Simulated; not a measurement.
Input (CCSD(T)/aug-cc-pV(D+d)Z):
A basis named .json is the Basis Set Exchange file of that set.

Input:
```yaml
crystal:
  periodic: [false, false, false]
  atoms:
    - {symbol: S, position_ang: [-0.00000000, -0.00000000, -1.55270754]}
    - {symbol: C, position_ang: [0.00000000, 0.00000000, 0.00000000]}
    - {symbol: S, position_ang: [0.00000000, 0.00000000, 1.55270754]}
basis:
  gaussian:
    orbitals: aug-cc-pV_D+d_Z.json
magnetization: {spin_polarized: false}
correlation: {method: ccsd_t, electrons: outside_noble_gas}
output: {forces: true}
```

End of the output:

```
cycle   4  -11.63939934 eV  change    9.5e-3 eV  update   5.1e-3
cycle   5  -11.63914761 eV  change    2.5e-4 eV  update   1.9e-3
cycle   6  -11.63831836 eV  change    8.3e-4 eV  update   3.5e-4
cycle   7  -11.63822029 eV  change    9.8e-5 eV  update   1.0e-4
cycle   8  -11.63823931 eV  change   -1.9e-5 eV  update   3.0e-5
cycle   9  -11.63823433 eV  change    5.0e-6 eV  update   8.0e-6
cycle  10  -11.63822955 eV  change    4.8e-6 eV  update   2.3e-6
coupled cluster: 0.24 GiB planned
perturbative correction -0.71935564 eV, -0.0264358322 hartree
the calculation of the forces begins
Total energy: -22677.82031703 eV, -833.3945250722 hartree
Atom 0 at    -0.000000    -0.000000    -1.552708 Å, force     0.000000    -0.000000    -1.317594 eV/Å
Atom 1 at     0.000000     0.000000     0.000000 Å, force     0.000000     0.000000    -0.000000 eV/Å
Atom 2 at     0.000000     0.000000     1.552708 Å, force    -0.000000    -0.000000     1.317594 eV/Å
Dipole moment:     0.000000     0.000000    -0.000000 e Å
```
